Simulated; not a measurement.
C4H10, charge -1, doublet, at the geometry of the source list (a state made from the parent by changing its charge; the spin is typed, not shown lowest) (a gas-phase anion, which may not be bound at this level), with bond 11-3 at 3.0 times its length; the program with HF/6-31G.

The program was given this input:
Input:
```yaml
crystal:
  periodic: [false, false, false]
  atoms:
    - {symbol: C, position_ang: [-0.03590000, 1.36340000, -0.48850000]}
    - {symbol: C, position_ang: [0.02980000, 0.12190000, 0.39650000]}
    - {symbol: C, position_ang: [1.26030000, -0.71250000, 0.05250000]}
    - {symbol: C, position_ang: [-1.23910000, -0.71120000, 0.23980000]}
    - {symbol: H, position_ang: [0.85810000, 1.97080000, -0.36510000]}
    - {symbol: H, position_ang: [-0.11450000, 1.07820000, -1.53570000]}
    - {symbol: H, position_ang: [-0.90090000, 1.97170000, -0.23340000]}
    - {symbol: H, position_ang: [0.10820000, 0.44330000, 1.44170000]}
    - {symbol: H, position_ang: [2.16890000, -0.12850000, 0.18190000]}
    - {symbol: H, position_ang: [1.21320000, -1.04820000, -0.98150000]}
    - {symbol: H, position_ang: [1.44570000, -3.34050000, 1.97850000]}
    - {symbol: H, position_ang: [-1.20550000, -1.58720000, 0.88380000]}
    - {symbol: H, position_ang: [-2.11770000, -0.12630000, 0.50310000]}
    - {symbol: H, position_ang: [-1.34700000, -1.04690000, -0.78970000]}
basis:
  gaussian:
    orbitals: 6-31G
hamiltonian:
  xc: hf
total_charge: -1
magnetization: {spin_polarized: true, initial_magnetization: 1}
scf: {lower_state_search: standard}
```

Task: Write the output that the program gives for this input, abridged.

Result: 
```
Functional definition: HF
829 factors; integrals over basis functions are off by at most 2.0e-4 eV
mean field evaluation 1: about -4269.7360 eV, gradient 1.9e1 eV
mean field evaluation 2: about -4269.7319 eV, gradient 1.9e1 eV
mean field evaluation 4: about -4272.7275 eV, gradient 2.5e0 eV
mean field evaluation 8: about -4272.7917 eV, gradient 1.2e-1 eV
mean field evaluation 16: about -4272.4884 eV, gradient 1.0e0 eV
mean field evaluation 32: about -4272.5775 eV, gradient 1.4e-1 eV
mean field -4272.79211561 eV, -157.0222140461 hartree, gradient 1.3e-5 eV, S^2 0.765072; 2 other end points of the search recorded, 0 dependent functions left out
reference -4272.79211561 eV, -157.0222140461 hartree; 18, 17 occupied and 38, 39 virtual orbitals, 829 factors
Total energy: -4272.79211561 eV, -157.0222140461 hartree
```
